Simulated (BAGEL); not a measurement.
**HF/3-21G (density fitting with qzvpp-jkfit) run of SiH2Cl2 (SiCl2H2)**

What is the energy change on altering one bond length of SiH2Cl2 (SiCl2H2) at HF/3-21G (density fitting with qzvpp-jkfit)? 

The calculation is run with BAGEL 1.2.2.

### Step 1. The molecule

The species is SiH2Cl2 (5 atoms), meant as a singlet with charge 0. SMILES: `[H][Si]([H])(Cl)Cl`. The shape is that of a GFN2-xTB optimisation.

Bond lengths: Si1–Cl2 2.009 Å, Si1–Cl3 2.010 Å, Si1–H4 1.455 Å, Si1–H5 1.455 Å. Angles: Cl2–Si1–Cl3 109.6°, Cl2–Si1–H4 108.7°, Cl2–Si1–H5 108.7°, Cl3–Si1–H4 108.7°, Cl3–Si1–H5 108.7°, H4–Si1–H5 112.4°.

### Step 2. A single-point energy at HF/3-21G (density fitting with qzvpp-jkfit)

The input, calc.json:

```json
{ "bagel": [

{
  "title": "molecule",
  "basis": "3-21g",
  "df_basis": "qzvpp-jkfit",
  "angstrom": true,
  "geometry": [
    { "atom": "Si", "xyz": [   -0.114410,    0.000100,   -0.080100 ] },
    { "atom": "Cl", "xyz": [   -0.106910,   -0.020950,    1.929170 ] },
    { "atom": "Cl", "xyz": [    1.776060,    0.014740,   -0.761640 ] },
    { "atom": "H", "xyz": [   -0.781060,    1.211900,   -0.531030 ] },
    { "atom": "H", "xyz": [   -0.773670,   -1.205780,   -0.556400 ] }
  ]
},
{ "title": "hf" },
{ "title": "print", "file": "orbitals.molden", "orbitals": true }

]}
```

Launch:

```bash
$ BAGEL_NUM_THREADS=1 BAGEL calc.json > calc.out
```

The log of the run:

```text
* using 1 threads per process

  ===============================================================
  ===============================================================

  *** Geometry ***

  { "atom" : "Si", "xyz" : [     -0.216204,      0.000189,     -0.151367 ] },
  { "atom" : "Cl", "xyz" : [     -0.202031,     -0.039590,      3.645603 ] },
  { "atom" : "Cl", "xyz" : [      3.356267,      0.027855,     -1.439291 ] },
  { "atom" : "H", "xyz" : [     -1.475989,      2.290159,     -1.003501 ] },
  { "atom" : "H", "xyz" : [     -1.462024,     -2.278594,     -1.051444 ] },

  Number of auxiliary basis functions:      420

  Since a DF basis is specified, we compute 2- and 3-index integrals:
    o Being stored without compression. Storage requirement is 0.006 GB

  Number of basis functions:       43
  Number of electrons      :       50

    * METHOD: MOLECULE                             0.09

  *** RHF ***

  === Nuclear Repulsion ===
   195.0165139934

      * DIIS with orbital gradients will be used.

  === RHF iteration (3-21g) ===
      0      -1203.15040958          0.01081277           0.02
      1      -1203.20159895          0.00379422           0.02
      2      -1203.20666337          0.00057561           0.02
      3      -1203.20684089          0.00008310           0.02
      4      -1203.20684622          0.00002365           0.02
      5      -1203.20684673          0.00000517           0.02
      6      -1203.20684675          0.00000070           0.02
      7      -1203.20684675          0.00000011           0.02
      8      -1203.20684675          0.00000003           0.02
      9      -1203.20684675          0.00000001           0.02
    * SCF iteration converged.

    * Permanent dipole moment:
           (    0.873223,    -0.002168,     0.610906) a.u.

    * METHOD: HF                                   0.26

    * METHOD: PRINT                                0.00

  ===============================================================
```

Wall time 0.52 s (1 thread of Arm Neoverse V2, shared host).

### Step 3. The distorted shape at the same level

The input, job.json:

```json
{ "bagel": [

{
  "title": "molecule",
  "basis": "3-21g",
  "df_basis": "qzvpp-jkfit",
  "angstrom": true,
  "geometry": [
    { "atom": "Si", "xyz": [      -0.116660,       0.006415,      -0.682868 ] },
    { "atom": "Cl", "xyz": [      -0.106910,      -0.020950,       1.929170 ] },
    { "atom": "Cl", "xyz": [       1.773810,       0.021055,      -1.364408 ] },
    { "atom": "H", "xyz": [      -0.783310,       1.218215,      -1.133798 ] },
    { "atom": "H", "xyz": [      -0.775920,      -1.199465,      -1.159168 ] }
  ]
},

{
  "title": "hf"
},

{
  "title": "print",
  "file": "orbitals.molden",
  "orbitals": true
}

]}
```

Launch:

```bash
$ BAGEL_NUM_THREADS=1 BAGEL job.json > job.out
```

The log of the run:

```text
* using 1 threads per process

  ===============================================================
  ===============================================================

  *** Geometry ***

  { "atom" : "Si", "xyz" : [     -0.220455,      0.012123,     -1.290433 ] },
  { "atom" : "Cl", "xyz" : [     -0.202031,     -0.039590,      3.645603 ] },
  { "atom" : "Cl", "xyz" : [      3.352015,      0.039788,     -2.578357 ] },
  { "atom" : "H", "xyz" : [     -1.480241,      2.302093,     -2.142568 ] },
  { "atom" : "H", "xyz" : [     -1.466276,     -2.266660,     -2.190510 ] },

  Number of auxiliary basis functions:      420

  Since a DF basis is specified, we compute 2- and 3-index integrals:
    o Being stored without compression. Storage requirement is 0.006 GB

  Number of basis functions:       43
  Number of electrons      :       50

    * METHOD: MOLECULE                             0.10

  *** RHF ***

  === Nuclear Repulsion ===
   173.2937433322

      * DIIS with orbital gradients will be used.

  === RHF iteration (3-21g) ===
      0      -1203.09182843          0.01396820           0.02
      1      -1203.16824213          0.00620713           0.02
      2      -1203.18338036          0.00093646           0.02
      3      -1203.18388531          0.00020356           0.02
      4      -1203.18392073          0.00008372           0.02
      5      -1203.18392645          0.00002061           0.02
      6      -1203.18392686          0.00000377           0.02
      7      -1203.18392687          0.00000087           0.02
      8      -1203.18392687          0.00000029           0.02
      9      -1203.18392687          0.00000008           0.02
     10      -1203.18392687          0.00000002           0.02
     11      -1203.18392687          0.00000001           0.02
     12      -1203.18392687          0.00000000           0.02
    * SCF iteration converged.

    * Permanent dipole moment:
           (    0.807246,    -0.012672,     1.579946) a.u.

    * METHOD: HF                                   0.34

    * METHOD: PRINT                                0.00

  ===============================================================
```

It took 0.6 s on 1 thread of Arm Neoverse V2, shared host.

### Step 4. Outcome

Level: HF/3-21G (density fitting with qzvpp-jkfit).

| quantity | value |
| --- | --- |
| first shape: total energy | -1203.20685 Eh |
| first shape: dipole moment | 2.71 D |
| first shape: HOMO energy | -12.66 eV |
| first shape: LUMO energy | 3.14 eV |
| first shape: HOMO–LUMO gap | 15.80 eV |
| distorted shape: total energy | -1203.18393 Eh |
| distorted shape: dipole moment | 4.51 D |
| distorted shape: HOMO energy | -11.94 eV |
| distorted shape: LUMO energy | 0.22 eV |
| distorted shape: HOMO–LUMO gap | 12.15 eV |
| energy change with the Si1–Cl2 bond stretched from 2.009 to 2.612 Å | 0.624 eV |

In words: With the Si1–Cl2 bond stretched from 2.009 to 2.612 Å the energy rises by 0.62 eV (14.4 kcal/mol). The first shape isn't relaxed at this level, so the change isn't measured from a minimum.
